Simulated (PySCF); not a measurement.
# LiN (triplet) at other levels of theory, part 2 of 3

PySCF 2.14.0; each run moves one setting of the base script, with the edits that it forces. The steps go on from the part before.

## (3) RHF

Run 1 changes SCF type: ROHF → RHF.

input.py reads:

```python
from pyscf import gto, scf, mcscf

mol = gto.M(
    atom='Li 0 0 0; N 0 0 1.94',
    basis='jorge-dzp',
    charge=0,
    spin=2,
    symmetry=True,
    verbose=4,
)
mf = scf.RHF(mol)
mf.kernel()
mc = mcscf.CASSCF(mf, 8, 8)
mc.kernel()
mc.analyze()
mf.dip_moment()
print('orbital energies (hartree):', mf.mo_energy[..., max(0, mol.nelec[1]-3):mol.nelec[0]+3].round(4))
```

Launch:

```bash
$ python input.py
```

Standard output:

```text
[... 48 set-up lines left out, the same as in an earlier log ...]
init E= -61.2733120972529
HOMO (E1y) = -0.208126662756587  LUMO (A1) = -0.0453428692249389
cycle= 1 E= -61.8101017204262  delta_E= -0.537  |g|= 0.0917  |ddm|= 0.96
HOMO (E1y) = -0.0697941731409084  LUMO (A1) = -0.0116676117652972
cycle= 2 E= -61.8148698644043  delta_E= -0.00477  |g|= 0.0388  |ddm|= 0.177
HOMO (E1y) = -0.0522871769879425  LUMO (A1) = -0.0096716115275477
cycle= 3 E= -61.8127858278927  delta_E= 0.00208  |g|= 0.0387  |ddm|= 0.19
HOMO (E1y) = -0.0641618213922363  LUMO (A1) = -0.00966999595774709
cycle= 4 E= -61.8156448220527  delta_E= -0.00286  |g|= 0.0178  |ddm|= 0.171
HOMO (E1y) = -0.0597021087150029  LUMO (A1) = -0.00975192316732532
cycle= 5 E= -61.8161695594343  delta_E= -0.000525  |g|= 0.00262  |ddm|= 0.0557
HOMO (E1y) = -0.057648279720467  LUMO (A1) = -0.00958786927538213
cycle= 6 E= -61.8161815785847  delta_E= -1.2e-05  |g|= 0.00169  |ddm|= 0.0133
HOMO (E1y) = -0.0578556211819168  LUMO (A1) = -0.00956840568355588
cycle= 7 E= -61.8161887700865  delta_E= -7.19e-06  |g|= 0.000473  |ddm|= 0.00407
HOMO (E1y) = -0.0580626127142464  LUMO (A1) = -0.00957933387258691
cycle= 8 E= -61.8161892885883  delta_E= -5.19e-07  |g|= 7.88e-05  |ddm|= 0.00141
HOMO (E1y) = -0.0581090624975005  LUMO (A1) = -0.00956708347189661
cycle= 9 E= -61.8161892991758  delta_E= -1.06e-08  |g|= 5.58e-05  |ddm|= 0.000348
HOMO (E1y) = -0.0580796321112725  LUMO (A1) = -0.00956507693634734
cycle= 10 E= -61.8161893064934  delta_E= -7.32e-09  |g|= 1.72e-05  |ddm|= 0.00024
HOMO (E1y) = -0.0580770518883557  LUMO (A1) = -0.00956293605969094
cycle= 11 E= -61.8161893072878  delta_E= -7.94e-10  |g|= 3.02e-06  |ddm|= 7.54e-05
HOMO (E1y) = -0.0580793369160133  LUMO (A1) = -0.00956277007739814
Extra cycle  E= -61.8161893072969  delta_E= -9.11e-12  |g|= 1.37e-06  |ddm|= 6.75e-06
converged SCF energy = -61.8161893072969

******** <class 'pyscf.mcscf.mc1step_symm.SymAdaptedCASSCF'> ********
CAS (5e+3e, 8o), ncore = 1, nvir = 21
max_cycle_macro = 50
max_cycle_micro = 4
conv_tol = 1e-07
conv_tol_grad = None
orbital rotation max_stepsize = 0.02
orbital rotation threshold for CI restart = 0.01
augmented hessian ah_max_cycle = 30
augmented hessian ah_conv_tol = 1e-12
augmented hessian ah_linear dependence = 1e-14
augmented hessian ah_level shift = 1e-08
augmented hessian ah_start_tol = 2.5
augmented hessian ah_start_cycle = 3
augmented hessian ah_grad_trust_region = 3
kf_trust_region = 3
kf_interval = 4
ci_response_space = 4
ci_grad_trust_region = 3
with_dep4 0
natorb = False
canonicalization = True
sorting_mo_energy = False
ao2mo_level = 2
internal_rotation = False
******** <class 'pyscf.fci.direct_spin1_symm.FCISolver'> ********
max. cycles = 50
conv_tol = 1e-08
davidson only = False
linear dependence = 1e-12
level shift = 0.001
max iter space = 12
nroots = 1
pspace_size = 400
spin = None
CI wfn symmetry = None
Symmetries of active orbitals: A1 A1 A1 E1x E1y A1 E1x E1y
Active space CI wfn symmetry = A2
CASCI E = -61.7112445143584  S^2 = 6.0000000
Set conv_tol_grad to 0.000316228
macro iter   1 ( 21 JK    4 micro), CASSCF E = -61.8060372027196  dE = -9.47926884e-02  S^2 = 2.0000000
               |grad[o]|=0.355  |grad[c]|=0.0861  |ddm|=0.0249  |maxRot[o]|=0.248
macro iter   2 ( 21 JK    4 micro), CASSCF E = -61.8282836042731  dE = -2.22464016e-02  S^2 = 2.0000000
               |grad[o]|=0.0813  |grad[c]|=0.0246  |ddm|=0.0666  |maxRot[o]|=0.306
macro iter   3 ( 21 JK    4 micro), CASSCF E = -61.8414507571365  dE = -1.31671529e-02  S^2 = 2.0000000
               |grad[o]|=0.0533  |grad[c]|=0.0249  |ddm|=0.0993  |maxRot[o]|=0.254
macro iter   4 ( 21 JK    4 micro), CASSCF E = -61.8490717686564  dE = -7.62101152e-03  S^2 = 2.0000000
               |grad[o]|=0.0548  |grad[c]|=0.0302  |ddm|=0.0749  |maxRot[o]|=0.241
macro iter   5 ( 21 JK    4 micro), CASSCF E = -61.8543921855778  dE = -5.32041692e-03  S^2 = 2.0000000
               |grad[o]|=0.0475  |grad[c]|=0.0248  |ddm|=0.059  |maxRot[o]|=0.253
macro iter   6 ( 12 JK    3 micro), CASSCF E = -61.8575666240674  dE = -3.17443849e-03  S^2 = 2.0000000
               |grad[o]|=0.0389  |grad[c]|=0.0394  |ddm|=0.0391  |maxRot[o]|=0.116
macro iter   7 ( 21 JK    4 micro), CASSCF E = -61.8595874352601  dE = -2.02081119e-03  S^2 = 2.0000000
               |grad[o]|=0.0305  |grad[c]|=0.208  |ddm|=0.0294  |maxRot[o]|=0.304
macro iter   8 ( 21 JK    4 micro), CASSCF E = -61.8613172902315  dE = -1.72985497e-03  S^2 = 2.0000000
               |grad[o]|=0.0333  |grad[c]|=0.0143  |ddm|=0.032  |maxRot[o]|=0.0821
macro iter   9 ( 12 JK    3 micro), CASSCF E = -61.8619767639287  dE = -6.59473697e-04  S^2 = 2.0000000
               |grad[o]|=0.0204  |grad[c]|=0.0698  |ddm|=0.0175  |maxRot[o]|=0.142
macro iter  10 ( 21 JK    4 micro), CASSCF E = -61.8625411827240  dE = -5.64418795e-04  S^2 = 2.0000000
               |grad[o]|=0.0157  |grad[c]|=0.016  |ddm|=0.0176  |maxRot[o]|=0.0471
macro iter  11 ( 21 JK    4 micro), CASSCF E = -61.8627924203015  dE = -2.51237578e-04  S^2 = 2.0000000
               |grad[o]|=0.011  |grad[c]|=0.016  |ddm|=0.0112  |maxRot[o]|=0.0276
macro iter  12 ( 21 JK    4 micro), CASSCF E = -61.8629083009619  dE = -1.15880660e-04  S^2 = 2.0000000
               |grad[o]|=0.00807  |grad[c]|=0.0162  |ddm|=0.0067  |maxRot[o]|=0.016
macro iter  13 ( 21 JK    4 micro), CASSCF E = -61.8629710812005  dE = -6.27802386e-05  S^2 = 2.0000000
               |grad[o]|=0.00638  |grad[c]|=0.0163  |ddm|=0.00452  |maxRot[o]|=0.0103
macro iter  14 ( 21 JK    4 micro), CASSCF E = -61.8630088043225  dE = -3.77231219e-05  S^2 = 2.0000000
               |grad[o]|=0.00532  |grad[c]|=0.0163  |ddm|=0.00328  |maxRot[o]|=0.00716
macro iter  15 ( 21 JK    4 micro), CASSCF E = -61.8630330205661  dE = -2.42162436e-05  S^2 = 2.0000000
               |grad[o]|=0.00463  |grad[c]|=0.0164  |ddm|=0.00235  |maxRot[o]|=0.00576
macro iter  16 ( 21 JK    4 micro), CASSCF E = -61.8630494292563  dE = -1.64086902e-05  S^2 = 2.0000000
               |grad[o]|=0.00418  |grad[c]|=0.0164  |ddm|=0.00184  |maxRot[o]|=0.00476
macro iter  17 ( 17 JK    4 micro), CASSCF E = -61.8630643776657  dE = -1.49484094e-05  S^2 = 2.0000000
               |grad[o]|=0.00388  |grad[c]|=0.0164  |ddm|=0.00144  |maxRot[o]|=0.0699
macro iter  18 (  7 JK    2 micro), CASSCF E = -61.8630724845819  dE = -8.10691623e-06  S^2 = 2.0000000
               |grad[o]|=0.00326  |grad[c]|=0.00924  |ddm|=0.000571  |maxRot[o]|=0.0699
macro iter  19 (  7 JK    2 micro), CASSCF E = -61.8630799514838  dE = -7.46690187e-06  S^2 = 2.0000000
               |grad[o]|=0.0028  |grad[c]|=0.00578  |ddm|=0.000605  |maxRot[o]|=0.0699
macro iter  20 (  7 JK    2 micro), CASSCF E = -61.8630868271246  dE = -6.87564079e-06  S^2 = 2.0000000
               |grad[o]|=0.00238  |grad[c]|=0.00266  |ddm|=0.000653  |maxRot[o]|=0.0699
macro iter  21 (  7 JK    2 micro), CASSCF E = -61.8630932512063  dE = -6.42408173e-06  S^2 = 2.0000000
               |grad[o]|=0.00198  |grad[c]|=0.000462  |ddm|=0.000745  |maxRot[o]|=0.0699
macro iter  22 (  7 JK    2 micro), CASSCF E = -61.8630995498346  dE = -6.29862832e-06  S^2 = 2.0000000
               |grad[o]|=0.0016  |grad[c]|=0.00181  |ddm|=0.000922  |maxRot[o]|=0.0699
macro iter  23 ( 16 JK    4 micro), CASSCF E = -61.8631045726363  dE = -5.02280166e-06  S^2 = 2.0000000
               |grad[o]|=0.00121  |grad[c]|=0.00378  |ddm|=0.0014  |maxRot[o]|=0.0899
macro iter  24 (  7 JK    2 micro), CASSCF E = -61.8631078422669  dE = -3.26963063e-06  S^2 = 2.0000000
               |grad[o]|=0.000808  |grad[c]|=0.00135  |ddm|=0.000466  |maxRot[o]|=0.0699
macro iter  25 (  6 JK    2 micro), CASSCF E = -61.8631101850845  dE = -2.34281758e-06  S^2 = 2.0000000
               |grad[o]|=0.00067  |grad[c]|=0.00126  |ddm|=0.000461  |maxRot[o]|= 0.05
macro iter  26 ( 15 JK    4 micro), CASSCF E = -61.8631110139880  dE = -8.28903509e-07  S^2 = 2.0000000
               |grad[o]|=0.000542  |grad[c]|=0.00639  |ddm|=0.000721  |maxRot[o]|=0.111
macro iter  27 (  7 JK    2 micro), CASSCF E = -61.8631129267294  dE = -1.91274145e-06  S^2 = 2.0000000
               |grad[o]|=0.000393  |grad[c]|=0.00153  |ddm|=0.000214  |maxRot[o]|=0.0699
macro iter  28 (  6 JK    2 micro), CASSCF E = -61.8631140050236  dE = -1.07829415e-06  S^2 = 2.0000000
               |grad[o]|=0.000328  |grad[c]|=0.00128  |ddm|=0.000247  |maxRot[o]|= 0.05
macro iter  29 ( 15 JK    4 micro), CASSCF E = -61.8631130720480  dE =  9.32975638e-07  S^2 = 2.0000000
               |grad[o]|=0.000264  |grad[c]|=0.00767  |ddm|=0.000377  |maxRot[o]|=0.121
macro iter  30 ( 21 JK    4 micro), CASSCF E = -61.8631132417250  dE = -1.69677058e-07  S^2 = 2.0000000
               |grad[o]|=0.000268  |grad[c]|=0.000217  |ddm|=7.76e-05  |maxRot[o]|=0.00041
macro iter  31 (  7 JK    2 micro), CASSCF E = -61.8631141339639  dE = -8.92238901e-07  S^2 = 2.0000000
               |grad[o]|=0.000222  |grad[c]|=0.000389  |ddm|=4.7e-05  |maxRot[o]|=0.0383
macro iter  32 (  7 JK    2 micro), CASSCF E = -61.8631149824509  dE = -8.48486970e-07  S^2 = 2.0000000
               |grad[o]|=0.000187  |grad[c]|=0.00115  |ddm|=8.04e-05  |maxRot[o]|=0.0518
macro iter  33 (  5 JK    1 micro), CASSCF E = -61.8631154436128  dE = -4.61161932e-07  S^2 = 2.0000000
               |grad[o]|=0.000145  |grad[c]|=0.00148  |ddm|=8.62e-05  |maxRot[o]|=0.0516
macro iter  34 (  5 JK    1 micro), CASSCF E = -61.8631155725962  dE = -1.28983331e-07  S^2 = 2.0000000
               |grad[o]|=0.000104  |grad[c]|=0.000285  |ddm|=8.09e-05  |maxRot[o]|=0.00709
macro iter  35 (  4 JK    1 micro), CASSCF E = -61.8631156469251  dE = -7.43289092e-08  S^2 = 2.0000000
               |grad[o]|=8.49e-05  |grad[c]|=0.00022  |ddm|=6.42e-05  |maxRot[o]|=0.00132
1-step CASSCF converged in  35 macro (491 JK 107 micro) steps
CASSCF canonicalization
Density matrix diagonal elements [1.9999715  1.98906969 1.91497978 0.98380322 0.98380322 0.08795462
 0.02020899 0.02020899]
CASSCF energy = -61.8631156469251
CASCI E = -61.8631156469251  E(CI) = -56.5269746531066  S^2 = 2.0000000
Natural occ [1.99999159 1.99258755 1.96044298 0.99126707 0.99126707 0.03895347
 0.01274514 0.01274514]
Natural orbital (expansion on meta-Lowdin AOs) in CAS space
               #1        #2        #3        #4        #5
0 Li 1s         -0.01591  -0.00706   0.00790   0.00000   0.00000
0 Li 2s          0.00638  -0.12049   0.30779   0.00000   0.00000
0 Li 3s          0.00034  -0.00888  -0.05156  -0.00000  -0.00000
0 Li 4s         -0.00041   0.01112   0.05743  -0.00000   0.00000
0 Li 2px         0.00000  -0.00000  -0.00000   0.13553  -0.00000
0 Li 2py         0.00000   0.00000   0.00000  -0.00000   0.13553
0 Li 2pz        -0.00102   0.01670  -0.06037  -0.00000  -0.00000
0 Li 3px        -0.00000  -0.00000   0.00000  -0.03400  -0.00000
0 Li 3py         0.00000   0.00000  -0.00000   0.00000  -0.03400
0 Li 3pz        -0.00057   0.01642   0.09696   0.00000   0.00000
0 Li 3dxy       -0.00000  -0.00000   0.00000   0.00000   0.00000
0 Li 3dyz        0.00000  -0.00000   0.00000   0.00000   0.06384
0 Li 3dz^2      -0.00078   0.01118   0.04149  -0.00000  -0.00000
0 Li 3dxz        0.00000  -0.00000  -0.00000   0.06384   0.00000
0 Li 3dx2-y2    -0.00000  -0.00000   0.00000   0.00000   0.00000
1 N 1s           0.99884   0.04537  -0.00078   0.00000   0.00000
1 N 2s           0.04395  -0.96544   0.17735   0.00000   0.00000
1 N 3s           0.00220  -0.01720   0.01045  -0.00000  -0.00000
1 N 4s          -0.00165   0.00705  -0.00347  -0.00000   0.00000
1 N 2px          0.00000   0.00000   0.00000   0.98216   0.00000
1 N 2py          0.00000   0.00000   0.00000   0.00000   0.98216
1 N 2pz         -0.00953   0.22262   0.91483   0.00000   0.00000
1 N 3px         -0.00000   0.00000   0.00000   0.10667  -0.00000
1 N 3py         -0.00000   0.00000   0.00000  -0.00000   0.10667
1 N 3pz         -0.00075   0.02267   0.12484  -0.00000  -0.00000
1 N 3dxy         0.00000  -0.00000   0.00000   0.00000  -0.00000
1 N 3dyz        -0.00000   0.00000  -0.00000   0.00000  -0.01961
1 N 3dz^2        0.00022   0.00142  -0.02020   0.00000   0.00000
1 N 3dxz         0.00000  -0.00000  -0.00000  -0.01961   0.00000
1 N 3dx2-y2      0.00000   0.00000  -0.00000   0.00000   0.00000
               #6        #7        #8
0 Li 1s         -0.00449   0.00000   0.00000
0 Li 2s         -0.58446   0.00000   0.00000
0 Li 3s          0.19229  -0.00000  -0.00000
0 Li 4s         -0.16698  -0.00000  -0.00000
0 Li 2px         0.00000   0.49245   0.00000
0 Li 2py        -0.00000  -0.00000   0.49245
0 Li 2pz         0.22051   0.00000  -0.00000
0 Li 3px        -0.00000  -0.14444  -0.00000
0 Li 3py         0.00000  -0.00000  -0.14444
0 Li 3pz        -0.27017   0.00000   0.00000
0 Li 3dxy       -0.00000   0.00000   0.00000
0 Li 3dyz       -0.00000   0.00000   0.32106
0 Li 3dz^2      -0.07174  -0.00000   0.00000
0 Li 3dxz        0.00000   0.32106   0.00000
0 Li 3dx2-y2    -0.00000   0.00000   0.00000
1 N 1s           0.00073   0.00000   0.00000
1 N 2s           0.12997   0.00000   0.00000
1 N 3s          -0.10543  -0.00000   0.00000
1 N 4s           0.03368  -0.00000   0.00000
1 N 2px          0.00000  -0.17934   0.00000
1 N 2py          0.00000   0.00000  -0.17934
1 N 2pz          0.31974   0.00000   0.00000
1 N 3px          0.00000   0.76904  -0.00000
1 N 3py         -0.00000  -0.00000   0.76904
1 N 3pz         -0.57909  -0.00000  -0.00000
1 N 3dxy        -0.00000   0.00000  -0.00000
1 N 3dyz         0.00000   0.00000  -0.09983
1 N 3dz^2        0.00655   0.00000   0.00000
1 N 3dxz        -0.00000  -0.09983   0.00000
1 N 3dx2-y2      0.00000   0.00000   0.00000
<mo_coeff-mcscf|mo_coeff-hf>  1      2       -0.99987221
<mo_coeff-mcscf|mo_coeff-hf>  2      1        0.99980167
<mo_coeff-mcscf|mo_coeff-hf>  3      3        0.99974248
<mo_coeff-mcscf|mo_coeff-hf>  4      4        0.99037292
<mo_coeff-mcscf|mo_coeff-hf>  5      5        0.99731796
<mo_coeff-mcscf|mo_coeff-hf>  6      6        0.99731796
<mo_coeff-mcscf|mo_coeff-hf>  7      14       0.57336414
<mo_coeff-mcscf|mo_coeff-hf>  7      20      -0.60288371
<mo_coeff-mcscf|mo_coeff-hf>  8      17       0.55116353
<mo_coeff-mcscf|mo_coeff-hf>  8      21       0.69286078
<mo_coeff-mcscf|mo_coeff-hf>  9      18       0.55116353
<mo_coeff-mcscf|mo_coeff-hf>  9      22       0.69286078
<mo_coeff-mcscf|mo_coeff-hf>  10     7       -0.85813976
<mo_coeff-mcscf|mo_coeff-hf>  10     10       0.42691784
<mo_coeff-mcscf|mo_coeff-hf>  11     10       0.87982921
<mo_coeff-mcscf|mo_coeff-hf>  12     8       -0.89894121
<mo_coeff-mcscf|mo_coeff-hf>  13     9       -0.89894121
<mo_coeff-mcscf|mo_coeff-hf>  14     11       0.99529738
<mo_coeff-mcscf|mo_coeff-hf>  15     15       0.99999979
<mo_coeff-mcscf|mo_coeff-hf>  16     16       0.99999979
<mo_coeff-mcscf|mo_coeff-hf>  17     12       0.83310342
<mo_coeff-mcscf|mo_coeff-hf>  17     17      -0.48210452
<mo_coeff-mcscf|mo_coeff-hf>  18     13       0.83310342
<mo_coeff-mcscf|mo_coeff-hf>  18     18      -0.48210452
<mo_coeff-mcscf|mo_coeff-hf>  19     14      -0.54279389
<mo_coeff-mcscf|mo_coeff-hf>  19     19       0.82183211
<mo_coeff-mcscf|mo_coeff-hf>  20     14       0.44118378
<mo_coeff-mcscf|mo_coeff-hf>  20     19       0.42797967
<mo_coeff-mcscf|mo_coeff-hf>  20     20       0.76518876
<mo_coeff-mcscf|mo_coeff-hf>  21     17      -0.65068162
<mo_coeff-mcscf|mo_coeff-hf>  21     21       0.70070981
<mo_coeff-mcscf|mo_coeff-hf>  22     18      -0.65068162
<mo_coeff-mcscf|mo_coeff-hf>  22     22       0.70070981
<mo_coeff-mcscf|mo_coeff-hf>  23     23       0.98734508
<mo_coeff-mcscf|mo_coeff-hf>  24     24       0.99970467
<mo_coeff-mcscf|mo_coeff-hf>  25     25       0.99999979
<mo_coeff-mcscf|mo_coeff-hf>  26     26       0.99999979
<mo_coeff-mcscf|mo_coeff-hf>  27     27       0.99447877
<mo_coeff-mcscf|mo_coeff-hf>  28     28       0.99447877
<mo_coeff-mcscf|mo_coeff-hf>  29     29       0.99962576
<mo_coeff-mcscf|mo_coeff-hf>  30     30       0.99999973
** Largest CI components **
  [alpha occ-orbitals] [beta occ-orbitals]            CI coefficient
  [0 1 2 3 4]          [0 1 2]                         0.942836497545
  [0 1 2 3 4]          [0 1 5]                        -0.202922171376
  [0 1 3 4 5]          [0 1 2]                        -0.153753232787
  [0 1 2 4 6]          [0 1 2]                        -0.109083681112
  [0 1 2 3 7]          [0 1 2]                         0.109083681112
 ** Mulliken pop on meta-lowdin orthogonal AOs  **
 ** Mulliken pop  **
pop of  0 Li 1s           1.99968
pop of  0 Li 2s           0.22844
pop of  0 Li 3s           0.00681
pop of  0 Li 4s           0.00780
pop of  0 Li 2px          0.02130
pop of  0 Li 2py          0.02130
pop of  0 Li 2pz          0.00961
pop of  0 Li 3px          0.00141
pop of  0 Li 3py          0.00141
pop of  0 Li 3pz          0.02183
pop of  0 Li 3dxy         0.00000
pop of  0 Li 3dyz         0.00535
pop of  0 Li 3dz^2        0.00383
pop of  0 Li 3dxz         0.00535
pop of  0 Li 3dx2-y2      0.00000
pop of  1 N 1s            1.99997
pop of  1 N 2s            1.92349
pop of  1 N 3s            0.00125
pop of  1 N 4s            0.00017
pop of  1 N 2px           0.95662
pop of  1 N 2py           0.95662
pop of  1 N 2pz           1.74365
pop of  1 N 3px           0.01882
pop of  1 N 3py           0.01882
pop of  1 N 3pz           0.04464
pop of  1 N 3dxy          0.00000
pop of  1 N 3dyz          0.00051
pop of  1 N 3dz^2         0.00081
pop of  1 N 3dxz          0.00051
pop of  1 N 3dx2-y2       0.00000
 ** Mulliken atomic charges  **
charge of    0Li =      0.66587
charge of    1N =     -0.66587
Mulliken spin population analysis on meta-Lowdin AOs:
 ** Mulliken pop on meta-lowdin orthogonal AOs  **
 ** Mulliken pop  **
pop of  0 Li 1s          -0.00000
pop of  0 Li 2s          -0.02136
pop of  0 Li 3s          -0.00114
pop of  0 Li 4s          -0.00108
pop of  0 Li 2px          0.02108
pop of  0 Li 2py          0.02108
pop of  0 Li 2pz         -0.00162
pop of  0 Li 3px          0.00139
pop of  0 Li 3py          0.00139
pop of  0 Li 3pz         -0.00296
pop of  0 Li 3dxy         0.00000
pop of  0 Li 3dyz         0.00524
pop of  0 Li 3dz^2       -0.00032
pop of  0 Li 3dxz         0.00524
pop of  0 Li 3dx2-y2      0.00000
pop of  1 N 1s           -0.00000
pop of  1 N 2s            0.00592
pop of  1 N 3s           -0.00017
pop of  1 N 4s           -0.00002
pop of  1 N 2px           0.95141
pop of  1 N 2py           0.95141
pop of  1 N 2pz           0.03581
pop of  1 N 3px           0.01807
pop of  1 N 3py           0.01807
pop of  1 N 3pz          -0.00843
pop of  1 N 3dxy          0.00000
pop of  1 N 3dyz          0.00050
pop of  1 N 3dz^2        -0.00001
pop of  1 N 3dxz          0.00050
pop of  1 N 3dx2-y2       0.00000
 ** Mulliken atomic charges  **
charge of    0Li =      2.97307
charge of    1N =      5.02693
spop of 0 Li 1s        -0.00000
spop of 0 Li 2s        -0.02136
spop of 0 Li 3s        -0.00114
spop of 0 Li 4s        -0.00108
spop of 0 Li 2px        0.02108
spop of 0 Li 2py        0.02108
spop of 0 Li 2pz       -0.00162
spop of 0 Li 3px        0.00139
spop of 0 Li 3py        0.00139
spop of 0 Li 3pz       -0.00296
spop of 0 Li 3dxy       0.00000
spop of 0 Li 3dyz       0.00524
spop of 0 Li 3dz^2     -0.00032
spop of 0 Li 3dxz       0.00524
spop of 0 Li 3dx2-y2    0.00000
spop of 1 N 1s         -0.00000
spop of 1 N 2s          0.00592
spop of 1 N 3s         -0.00017
spop of 1 N 4s         -0.00002
spop of 1 N 2px         0.95141
spop of 1 N 2py         0.95141
spop of 1 N 2pz         0.03581
spop of 1 N 3px         0.01807
spop of 1 N 3py         0.01807
spop of 1 N 3pz        -0.00843
spop of 1 N 3dxy        0.00000
spop of 1 N 3dyz        0.00050
spop of 1 N 3dz^2      -0.00001
spop of 1 N 3dxz        0.00050
spop of 1 N 3dx2-y2     0.00000
Mulliken atomic spins:
spin of  0Li =      0.02693
spin of  1N =      1.97307
Dipole moment(X, Y, Z, Debye):  0.00000,  0.00000, -7.64816
orbital energies (hartree): [-2.4711 -0.8221 -0.2968 -0.0581 -0.0581 -0.0096  0.0411  0.0411]
```

It took 7.9 s on 1 thread, shared host.

Result: E(SCF) = -61.816189 Eh (no change), 11 cycles, E(CAS) − E(SCF) = -0.04693 Eh, μ = 7.65 D (of the SCF density).

For an open shell PySCF turns the restricted class into the restricted open-shell one, so both scripts run the same method.

Natural occupations of the active orbitals: 2.00, 1.99, 1.96, 0.99, 0.99, 0.04, 0.01, 0.01. All lie within 0.1 of a whole number.

## (4) SCF alone

Run 2 changes step after the SCF: casscf → none.

input.py reads:

```python
from pyscf import gto, scf

mol = gto.M(
    atom='Li 0 0 0; N 0 0 1.94',
    basis='jorge-dzp',
    charge=0,
    spin=2,
    symmetry=True,
    verbose=4,
)
mf = scf.ROHF(mol)
mf.kernel()
mf.dip_moment()
print('orbital energies (hartree):', mf.mo_energy[..., max(0, mol.nelec[1]-3):mol.nelec[0]+3].round(4))
```

Launch:

```bash
$ python input.py
```

Standard output, cut to the lines that bear on the results:

```text
[lines on the frontier levels of each cycle are left out]
[... 48 set-up lines left out, the same as in an earlier log ...]
init E= -61.2733120972529
cycle= 1 E= -61.8101017204262  delta_E= -0.537  |g|= 0.0917  |ddm|= 0.96
cycle= 2 E= -61.8148698644043  delta_E= -0.00477  |g|= 0.0388  |ddm|= 0.177
cycle= 3 E= -61.8127858278927  delta_E= 0.00208  |g|= 0.0387  |ddm|= 0.19
cycle= 4 E= -61.8156448220527  delta_E= -0.00286  |g|= 0.0178  |ddm|= 0.171
cycle= 5 E= -61.8161695594343  delta_E= -0.000525  |g|= 0.00262  |ddm|= 0.0557
cycle= 6 E= -61.8161815785847  delta_E= -1.2e-05  |g|= 0.00169  |ddm|= 0.0133
cycle= 7 E= -61.8161887700865  delta_E= -7.19e-06  |g|= 0.000473  |ddm|= 0.00407
cycle= 8 E= -61.8161892885883  delta_E= -5.19e-07  |g|= 7.88e-05  |ddm|= 0.00141
cycle= 9 E= -61.8161892991758  delta_E= -1.06e-08  |g|= 5.58e-05  |ddm|= 0.000348
cycle= 10 E= -61.8161893064934  delta_E= -7.32e-09  |g|= 1.72e-05  |ddm|= 0.00024
cycle= 11 E= -61.8161893072878  delta_E= -7.94e-10  |g|= 3.02e-06  |ddm|= 7.54e-05
Extra cycle  E= -61.8161893072969  delta_E= -9.11e-12  |g|= 1.37e-06  |ddm|= 6.75e-06
converged SCF energy = -61.8161893072969
Dipole moment(X, Y, Z, Debye):  0.00000,  0.00000, -7.64816
orbital energies (hartree): [-2.4711 -0.8221 -0.2968 -0.0581 -0.0581 -0.0096  0.0411  0.0411]
```

It took 1.3 s on 1 thread, shared host.

This run: E(SCF) = -61.816189 Eh (no change), 11 cycles, μ = 7.65 D.

[end of part 2 of 3]
